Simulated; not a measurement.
Reactions of C$_{3}$H$_{5}$N (`C=C=CN`).

Calculated with an electronic-structure code (gas phase, PBE0-D4/def2-TZVP geometries, no zero-point term in ΔE). CBS: MP2 limit from def2 TZ/QZ plus the TZ coupled-cluster correction, frozen cores. This one scheme is used for every species, atoms too. DFT in def2-TZVPP. Open shells (•) are unrestricted, without spin–orbit coupling. Spin–orbit coupling would lower the free atoms: a little for C. Each species was taken in one conformer, which may not be the lowest.

```json
{"reaction": "`C=C=CN` → `CC1=CN1`", "revPBE-D4 (eV)": "1.51", "PBE-D4 (eV)": "1.54"}
{"reaction": "`C=C=CN` → `C1=NCC1`", "revPBE-D4 (eV)": "-0.15", "PBE-D4 (eV)": "-0.11"}
{"reaction": "`C=C=CN` → `CN1C=C1`", "revPBE-D4 (eV)": "2.05", "PBE-D4 (eV)": "2.10"}
{"reaction": "`C=C=CN` → `C=CN=C`", "revPBE-D4 (eV)": "-0.39", "PBE-D4 (eV)": "-0.34"}
{"reaction": "`C=C=CN` → 3 C• + 5 H• + N•", "revPBE-D4 (eV)": "38.22", "PBE-D4 (eV)": "39.27"}
{"reaction": "`C=C=CN` → `C#CNC`", "revPBE-D4 (eV)": "0.59", "PBE-D4 (eV)": "0.60"}
{"reaction": "`C=C=CN` + H₂S → `C=C=CS` + NH₃", "revPBE-D4 (eV)": "-0.17", "PBE-D4 (eV)": "-0.15"}
{"reaction": "`C=C=CN` + H–F → `C=C=CF` + NH₃", "revPBE-D4 (eV)": "0.38", "PBE-D4 (eV)": "0.35"}
{"reaction": "`C=C=CN` → `C=C=NC`", "revPBE-D4 (eV)": "-0.31", "PBE-D4 (eV)": "-0.29"}
```

(1) Give the CCSD(T)/CBS values in the same order. (Estimate.)

Largest T1 diagnostic: 0.014, for `C=C=NC`.

Results:

(1) Computed: 1.52, -0.22, 2.03, -0.46, 37.73, 0.44, -0.18, 0.39, -0.23 eV.

Wall-clock times of runs on species here (2 to 9 atoms): revPBE-D4/def2-TZVPP single point (12 runs), 0.15 to 8 s each; PBE0-D4/def2-TZVPP single point (12 runs), 0.15 to 11 s each; PBE0-D4/def2-TZVP relaxation (12 runs), 0.6 to 66 s each; PBE0-D4/def2-TZVP vibrational analysis (12 runs), 1.2 s to 4.6 min each. They ran on 2 threads of various AMD EPYC, Arm Neoverse and Intel Xeon processors (where recorded). Some hosts were shared with other jobs. The program was a development build.
